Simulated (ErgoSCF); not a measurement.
# HF/6-31+G run of BPH6 (SMILES [BH3-][PH3+])

Aim: the energy change on altering one bond length of BPH6 at HF/6-31+G, from 2 runs. 

The results are computed with ErgoSCF 3.8.

## (1) Starting point

BPH6 has 8 atoms, charge 0, and is taken as a singlet. SMILES: `[BH3-][PH3+]`. The shape is that of a PBE0-D4/def2-TZVP optimisation.

Bond lengths: B1–P2 1.910 Å, B1–H3 1.209 Å, B1–H4 1.209 Å, B1–H5 1.209 Å, P2–H6 1.408 Å, P2–H7 1.409 Å, P2–H8 1.408 Å. Some angles: B1–P2–H6 118.0°, B1–P2–H7 118.1°, B1–P2–H8 118.0°, P2–B1–H3 103.8°, P2–B1–H4 103.8°, P2–B1–H5 103.8°, H6–P2–H7 99.7°, H6–P2–H8 99.7°, H7–P2–H8 99.7°, H3–B1–H4 114.5°.

## (2) A single-point energy at HF/6-31+G

File molecule.xyz:

```xyz
8
BH6P
B     -0.556100     0.227200    -0.914000
P      0.433900    -0.181600     0.667700
H     -1.693400     0.343100    -0.520100
H     -0.367800    -0.730200    -1.628000
H     -0.055500     1.254200    -1.309900
H      0.418800     0.755700     1.718800
H      1.823100    -0.380300     0.547100
H      0.089200    -1.345200     1.382600
```

Launch:

```console
ergo -m molecule.xyz -e 'set_nthreads("env")' -e 'scf.max_number_of_iterations = 150' -e 'tmpdir = "."' -e 'scf.output_mulliken_pop = 1' -e 'basis = "6-31+G"' -e 'run "HF"'
```

Output:

```text
[...]
INSC SCF_general constructor, number of basis functions: 42
[...]
INSC Energy   1 =       -177.17030850647
[...]
INDE PURIFICATION CONVERGED after 73 iterations
[...]
INDE PURIFICATION CONVERGED after 51 iterations
[...]
INDE PURIFICATION CONVERGED after 25 iterations
[...]
INDE PURIFICATION CONVERGED after 25 iterations
[...]
INDE E(LUMO) - E(HOMO) <=          0.54871932506 =         14.93141356610 eV
[...]
INSC Energy  16 =       -368.77938791488  ( diff     -0.000000000003297 )
[...]
RESC CONVERGED after  16 iterations.
RESC FINAL ENERGY:       -368.77938791488
[...]
INSC SCF: dipole_moment_x [atomic units] =       0.97986652
INSC SCF: dipole_moment_y [atomic units] =      -0.40469000
INSC SCF: dipole_moment_z [atomic units] =       1.56544526
[...]
```

Wall time 4.2 s (1 thread of Arm Neoverse V2, shared host); peak memory 0.26 GiB.

## (3) The distorted shape, same level

File geom.xyz:

```xyz
8
BH6P
B     -1.348089     0.554236    -2.179343
P      0.433900    -0.181600     0.667700
H     -2.485389     0.670136    -1.785443
H     -1.159789    -0.403164    -2.893343
H     -0.847489     1.581236    -2.575243
H      0.418800     0.755700     1.718800
H      1.823100    -0.380300     0.547100
H      0.089200    -1.345200     1.382600
```

Launch:

```console
ergo -m geom.xyz -e 'set_nthreads(1)' -e 'scf.output_mulliken_pop = 1' -e 'spin_polarization = 0' -e 'tmpdir = "."' -e 'basis = "6-31+G"' -e 'scf.max_number_of_iterations = 150' -e 'run "HF"'
```

Output:

```text
[...]
INSC SCF_general constructor, number of basis functions: 42
[...]
INSC Energy   1 =       -174.71940506586
[...]
INDE PURIFICATION CONVERGED after 27 iterations
[...]
INDE PURIFICATION CONVERGED after 32 iterations
[...]
INDE PURIFICATION CONVERGED after 27 iterations
[...]
INDE PURIFICATION CONVERGED after 27 iterations
[...]
INDE E(LUMO) - E(HOMO) <=          0.53054899520 =         14.43697369987 eV
[...]
INSC Energy  16 =       -368.76204386554  ( diff     -0.000000000002046 )
[...]
RESC CONVERGED after  16 iterations.
RESC FINAL ENERGY:       -368.76204386554
[...]
INSC SCF: dipole_moment_x [atomic units] =       0.55363315
INSC SCF: dipole_moment_y [atomic units] =      -0.22863755
INSC SCF: dipole_moment_z [atomic units] =       0.88468225
[...]
```

Run time: 3.9 s. Hardware: 1 thread of Arm Neoverse V2, shared host; peak memory 0.26 GiB.

## (4) Summary of results

At HF/6-31+G:

```
                                                         quantity          value
                                        first shape: total energy  -368.77939 Eh
                                       first shape: dipole moment         4.81 D
                                    distorted shape: total energy  -368.76204 Eh
                                   distorted shape: dipole moment         2.72 D
energy change with the B1–P2 bond stretched from 1.910 to 3.438 Å       0.472 eV
```

In words: With the B1–P2 bond stretched from 1.910 to 3.438 Å the energy rises by 0.47 eV (45.5 kJ/mol). The first shape isn't relaxed at this level, so the change isn't measured from a minimum. 
